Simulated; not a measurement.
Program: an electronic-structure code. Geometries: PBE0-D4/def2-TZVP. ΔE: electronic, gas phase. CBS: MP2 limit from def2 TZ/QZ plus the TZ coupled-cluster correction, frozen cores. This one scheme is used for every species. Functionals use def2-TZVPP. Each species was taken in one conformer, which may not be the lowest.

Reaction (hydrogenolysis of a C–N bond): `NC(F)(S)C=O` + H₂ → `O=CC(F)S` + NH₃

```csv
level,ΔE (kcal/mol)
B2PLYP,-12.6
HF/def2-TZVPP,-15.7
HF/CBS(def2),-16.0
MP2/CBS(def2),-11.1
```

Problem. What does CCSD(T)/CBS give? (Estimate.)

Solution. The program gave: -12.2 kcal/mol. The listed levels differ from it by -0.4, -3.5, -3.8, 1.1 kcal/mol.

Largest T1 diagnostic among the species: 0.014.

In def2-TZVPP, CCSD(T) changes the Hartree–Fock value by +3.9 kcal/mol (the triples alone add +1.2 kcal/mol) and MP2 changes it by +5.0 kcal/mol. From PBE to PBE0 (25 % exact exchange), in def2-TZVPP and without D4, ΔE moves by −0.9 kcal/mol. The D4 term adds +2.3 kcal/mol with B3LYP and +1.2 kcal/mol with PBE0; it sums over pairs of atoms, weighted by their polarisabilities, and B3LYP, whose exchange is more repulsive, gets the larger term.

B3LYP here is the variant with VWN-RPA as its local correlation; programs differ in this.

CCSD(T)/CBS has its own doubt, a few kJ/mol and more with outer-core shells, so smaller differences from it don't rank the levels.

Wall times of runs on species here (2 to 10 atoms): PBE0-D4/def2-TZVPP single point (4 runs), 0.05 to 3.5 s each; CCSD(T)/def2-TZVPP single point (4 runs), 0.1 s to 3.5 min each. They ran on 2 to 4 threads of AMD EPYC 7R13 or Arm Neoverse V1 (where recorded). Some hosts were shared, so the times are rough. The program was a development build.
